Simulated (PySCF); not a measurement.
An unknown gives this computed stick spectrum. Level of theory: TDDFT CAM-B3LYP/def2-SVPD, vertical, gas phase, core orbitals frozen in the response (PySCF). Geometries: GFN2-xTB, one conformer each.

| state | E (eV) | f | main configurations (H = HOMO, L = LUMO) |
| --- | --- | --- | --- |
| S1 | 6.98 | 0.0008 | H→L+1 (90%) |
| S2 | 7.49 | 0.0037 | H-1→L+1 (88%) |
| S3 | 7.76 | 0.021 | H→L (85%), H→L+2 (8%) |
| S4 | 8.25 | 0.017 | H-1→L (83%) |
| S5 | 8.28 | 0.026 | H→L+2 (82%), H→L+4 (9%) |
| S6 | 8.52 | 0.0027 | H→L+3 (91%) |
| S7 | 8.64 | 0.0081 | H→L+4 (78%) |
| S8 | 8.72 | 0.026 | H-1→L+2 (72%), H-2→L+1 (13%) |

**Question.** Which candidate is it?
A. `C1C(Cl)C1`
B. `C#CC=O`
C. `C=C/C=C/C`
D. `C/C=C/Cl`

**Answer.** A. Its S1, at 6.98 eV, is the highest among the candidates; the nearest of the others has S1 at 6.64 eV. S1 is HOMO→LUMO+1 (90%). Löwdin shares by element: HOMO chlorine 54%, carbon 41%; LUMO carbon 35% or more, hydrogen 26% or more (atoms not listed hold the other 39%). At the same level the other candidates give, for their lowest levels:
- `C=C/C=C/C`: 5.89 eV (f 0.831); 6.56 eV (f 0.001); 6.71 eV (f 0.001); 6.99 eV (f 0.016); 7.26 eV (f 0.001); T1 3.24 eV; HOMO -7.71, LUMO 0.52 eV
- `C/C=C/Cl`: 6.64 eV (f 0.001); 6.78 eV (f 0.354); 7.19 eV (f 0.000); 7.49 eV (f 0.001); 7.58 eV (f 0.000); T1 4.19 eV; HOMO -8.50, LUMO 1.15 eV
- `C#CC=O`: 3.87 eV (f 0.000); 4.95 eV (f 0.000); 5.89 eV (f 0.111); 7.02 eV (f 0.000); 7.49 eV (f 0.005); T1 3.26 eV; HOMO -9.77, LUMO -1.13 eV
Triplets come from the Tamm–Dancoff approximation.

Run times: 4 timed runs behind this (TDDFT CAM-B3LYP/def2-SVPD; inputs of 6 to 13 atoms) took 4.1 to 16 s of wall time each, on one thread (processor not recorded).
